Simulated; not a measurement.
# Molecular dynamics of C2HS, charge -1

Input file:

```yaml
crystal:
  periodic: [false, false, false]
  atoms:
    - { symbol: C, position_ang: [-0.442326, -0.542221, 1.008221] }
    - { symbol: C, position_ang: [-0.259164, 0.149671, -0.097026] }
    - { symbol: S, position_ang: [1.469438, -0.409128, -0.096677] }
    - { symbol: H, position_ang: [-0.767948, 0.801668, -0.814519] }
total_charge: -1
basis:
  gaussian: { orbitals: cc-pVDZ }
hamiltonian:
  xc: r2scan
  dispersion: d4
md:
  timestep: 0.5
  n_steps: 300
  ensemble: nve
  temperature: 400.0
  initial_velocities: maxwell_boltzmann
  seed: 185925
scf:
  lower_state_search: "off"
```

Run as:

```bash
$ dft run input.yaml --threads 1 --pin off --max-ram 2048MiB --backend cpu --events-out ev --progress --plain --runs-dir out
```

It starts from a relaxed structure.

Output, in part (step lines, the closing report, with atoms numbered from 0):

```
md step     0: t =     0.00 fs  T =   400.0 K  F+E_penalty+E_count = -12921.10214542 eV  E_kin = 0.103408 eV  conserved = -12920.99873742 eV  (16 SCF iters)
md step     1: t =     0.50 fs  T =   371.7 K  F+E_penalty+E_count = -12921.09452491 eV  E_kin = 0.096081 eV  conserved = -12920.99844419 eV  (21 SCF iters)
md step     2: t =     1.00 fs  T =   297.8 K  F+E_penalty+E_count = -12921.07499058 eV  E_kin = 0.076996 eV  conserved = -12920.99799499 eV  (21 SCF iters)
md step     3: t =     1.50 fs  T =   203.6 K  F+E_penalty+E_count = -12921.05018120 eV  E_kin = 0.052637 eV  conserved = -12920.99754383 eV  (22 SCF iters)
md step     4: t =     2.00 fs  T =   115.4 K  F+E_penalty+E_count = -12921.02702066 eV  E_kin = 0.029835 eV  conserved = -12920.99718523 eV  (22 SCF iters)
md step     5: t =     2.50 fs  T =    54.8 K  F+E_penalty+E_count = -12921.01113628 eV  E_kin = 0.014171 eV  conserved = -12920.99696522 eV  (22 SCF iters)
md step     6: t =     3.00 fs  T =    35.3 K  F+E_penalty+E_count = -12921.00602560 eV  E_kin = 0.009123 eV  conserved = -12920.99690235 eV  (15 SCF iters)
md step     7: t =     3.50 fs  T =    60.7 K  F+E_penalty+E_count = -12921.01269124 eV  E_kin = 0.015689 eV  conserved = -12920.99700256 eV  (21 SCF iters)
[... lines left out ...]
md step   297: t =   148.50 fs  T =   246.8 K  F+E_penalty+E_count = -12921.06214219 eV  E_kin = 0.063792 eV  conserved = -12920.99834984 eV  (22 SCF iters)
md step   298: t =   149.00 fs  T =   325.9 K  F+E_penalty+E_count = -12921.08299601 eV  E_kin = 0.084253 eV  conserved = -12920.99874292 eV  (22 SCF iters)
md step   299: t =   149.50 fs  T =   348.3 K  F+E_penalty+E_count = -12921.08872748 eV  E_kin = 0.090039 eV  conserved = -12920.99868890 eV  (21 SCF iters)
md step   300: t =   150.00 fs  T =   313.3 K  F+E_penalty+E_count = -12921.07931524 eV  E_kin = 0.080985 eV  conserved = -12920.99832977 eV  (21 SCF iters)
Total energy: -12921.07932113 eV, -474.8409068294 hartree
Atom 0 at    -0.459279    -0.539503     1.013642 Å, force    -0.095332    -0.286118     0.432340 eV/Å
Atom 1 at    -0.257537     0.137650    -0.086742 Å, force    -0.020432     0.892217    -1.151309 eV/Å
Atom 2 at     1.473110    -0.406480    -0.101610 Å, force     0.053398    -0.114294     0.116721 eV/Å
Atom 3 at    -0.702127     0.828279    -0.844762 Å, force     0.062366    -0.491805     0.602248 eV/Å
Dipole moment:     0.011486     0.325830    -0.476355 e Å
```

The steps, from the saved trajectory:

```json
{"time (fs)": "0.0", "T (K)": "400", "potential energy less start (eV)": "0.000", "conserved less start (meV/atom)": "0.00"}
{"time (fs)": "5.0", "T (K)": "298", "potential energy less start (eV)": "0.027", "conserved less start (meV/atom)": "0.15"}
{"time (fs)": "10.0", "T (K)": "313", "potential energy less start (eV)": "0.022", "conserved less start (meV/atom)": "0.02"}
{"time (fs)": "15.0", "T (K)": "184", "potential energy less start (eV)": "0.057", "conserved less start (meV/atom)": "0.30"}
{"time (fs)": "20.0", "T (K)": "198", "potential energy less start (eV)": "0.053", "conserved less start (meV/atom)": "0.25"}
{"time (fs)": "25.0", "T (K)": "53", "potential energy less start (eV)": "0.091", "conserved less start (meV/atom)": "0.42"}
{"time (fs)": "30.0", "T (K)": "51", "potential energy less start (eV)": "0.092", "conserved less start (meV/atom)": "0.51"}
{"time (fs)": "35.0", "T (K)": "32", "potential energy less start (eV)": "0.097", "conserved less start (meV/atom)": "0.45"}
{"time (fs)": "40.0", "T (K)": "51", "potential energy less start (eV)": "0.092", "conserved less start (meV/atom)": "0.51"}
{"time (fs)": "45.0", "T (K)": "45", "potential energy less start (eV)": "0.094", "conserved less start (meV/atom)": "0.43"}
{"time (fs)": "50.0", "T (K)": "174", "potential energy less start (eV)": "0.060", "conserved less start (meV/atom)": "0.31"}
{"time (fs)": "55.0", "T (K)": "164", "potential energy less start (eV)": "0.062", "conserved less start (meV/atom)": "0.33"}
{"time (fs)": "60.0", "T (K)": "295", "potential energy less start (eV)": "0.027", "conserved less start (meV/atom)": "0.05"}
{"time (fs)": "65.0", "T (K)": "282", "potential energy less start (eV)": "0.031", "conserved less start (meV/atom)": "0.17"}
{"time (fs)": "70.0", "T (K)": "396", "potential energy less start (eV)": "0.001", "conserved less start (meV/atom)": "-0.01"}
{"time (fs)": "75.0", "T (K)": "359", "potential energy less start (eV)": "0.011", "conserved less start (meV/atom)": "0.04"}
{"time (fs)": "80.0", "T (K)": "324", "potential energy less start (eV)": "0.020", "conserved less start (meV/atom)": "0.10"}
{"time (fs)": "85.0", "T (K)": "361", "potential energy less start (eV)": "0.010", "conserved less start (meV/atom)": "-0.02"}
{"time (fs)": "90.0", "T (K)": "253", "potential energy less start (eV)": "0.039", "conserved less start (meV/atom)": "0.23"}
{"time (fs)": "95.0", "T (K)": "229", "potential energy less start (eV)": "0.045", "conserved less start (meV/atom)": "0.14"}
{"time (fs)": "100.0", "T (K)": "111", "potential energy less start (eV)": "0.076", "conserved less start (meV/atom)": "0.38"}
{"time (fs)": "105.0", "T (K)": "120", "potential energy less start (eV)": "0.074", "conserved less start (meV/atom)": "0.41"}
{"time (fs)": "110.0", "T (K)": "47", "potential energy less start (eV)": "0.093", "conserved less start (meV/atom)": "0.44"}
{"time (fs)": "115.0", "T (K)": "13", "potential energy less start (eV)": "0.102", "conserved less start (meV/atom)": "0.55"}
{"time (fs)": "120.0", "T (K)": "48", "potential energy less start (eV)": "0.093", "conserved less start (meV/atom)": "0.45"}
{"time (fs)": "125.0", "T (K)": "100", "potential energy less start (eV)": "0.079", "conserved less start (meV/atom)": "0.44"}
{"time (fs)": "130.0", "T (K)": "88", "potential energy less start (eV)": "0.082", "conserved less start (meV/atom)": "0.39"}
{"time (fs)": "135.0", "T (K)": "218", "potential energy less start (eV)": "0.048", "conserved less start (meV/atom)": "0.18"}
{"time (fs)": "140.0", "T (K)": "239", "potential energy less start (eV)": "0.043", "conserved less start (meV/atom)": "0.25"}
{"time (fs)": "145.0", "T (K)": "352", "potential energy less start (eV)": "0.012", "conserved less start (meV/atom)": "-0.01"}
{"time (fs)": "150.0", "T (K)": "313", "potential energy less start (eV)": "0.023", "conserved less start (meV/atom)": "0.10"}
```

All steps were run. The conserved energy stayed within 0.56 meV per atom of its start (net change 0.1 meV per atom), so the integration is sound. The temperature averaged 0.50 of the 400 K drawn at the start: a run that starts near a minimum puts about half its kinetic energy into the potential. A run of 0.15 ps of so small a system gives no equilibrium averages. Limits of this set-up: an anion without diffuse functions, the dipole of an ion depends on the origin.

The same pairs are bonded in the first frame and the last. Pairs count as bonded within 1.25 times the sum of covalent radii (0.12 Å more for H–H).

Last frame:

```xyz
4
Properties=species:S:1:pos:R:3
C -0.459 -0.539 1.014
C -0.258 0.138 -0.087
S 1.473 -0.406 -0.102
H -0.702 0.828 -0.845
```

Time of the run: 5.3 min on 1 thread of Intel(R) Xeon(R) Platinum 8259CL CPU @ 2.50GHz (Skylake/Cascade Lake) (shared host), peak memory 0.1 GiB.
